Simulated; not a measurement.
**Reading a saddle point**

A first-order saddle point of CH₉NSi, closed shell, PBE0-D4/def2-TZVP, with one imaginary mode of 1158i cm⁻¹:

```
12
angstrom
Si -1.0473 -0.0248 0.3085
N 0.5319 -0.3895 1.2547
H -1.9528 -0.2554 1.5069
H -1.3653 1.3925 0.0083
H -1.4860 -1.1233 -0.5851
H 0.9194 -0.1658 0.1779
C 0.6443 0.3205 -1.2866
H 0.6165 -1.3255 1.6377
H 0.7778 0.2931 1.9634
H 1.1847 1.2756 -1.2547
H -0.1501 0.4389 -2.0289
H 1.3268 -0.4362 -1.7020
```

Basis: def2-TZVPP and def2-QZVPP; cores frozen in the correlated methods. Extrapolation: Hartree–Fock as exp(−7.88 √X), correlation as X^−2.97.

(1) Which contacts change along the imaginary mode, and what lies on either side? (Judge from chemistry; the calculation decides.)

(2) Which side is lower, and how far does the saddle lie above each? (To be estimated.)

No T1 diagnostic of these runs exceeds 0.011.

Answers

(1) Computed: The step is SiNH₅ ([NH2][SiH3]) + CH₄ → CH₆Si ([CH3][SiH3]) + NH₃, with the molecules in contact on both sides. Shortening one way: Si1–C7, N2–H6; lengthening the same way: Si1–N2, H6–C7.
| pair | one side (Å) | saddle (Å) | other side (Å) |
| --- | --- | --- | --- |
| Si1–C7 | 3.97 | 2.35 | 1.87 |
| N2–H6 | 2.80 | 1.17 | 1.01 |
| Si1–N2 | 1.72 | 1.88 | 3.39 |
| H6–C7 | 1.09 | 1.57 | 4.16 |

(2) Computed: The side with Si1–N2, H6–C7 short is lower by 42.5 kJ/mol; the saddle lies 271.7 kJ/mol above it and 229.2 kJ/mol above the other (CCSD(T) at an estimated basis limit (MP2 extrapolated from triple and quadruple zeta, plus CCSD(T) − MP2 in triple zeta); electronic energies).

Labels in which every atom is bracketed show which atoms are joined, not bond orders.

For scale, one of the runs: CCSD(T)/def2-TZVPP, 230 basis functions, launched by `dft run in.yaml --threads 4 --pin off --events-out ev --progress --plain --max-ram 9574MiB`. The run took 52 s on 4 CPU threads of an Arm Neoverse V1 (shared host), with 3.9 GiB of host memory at its peak.
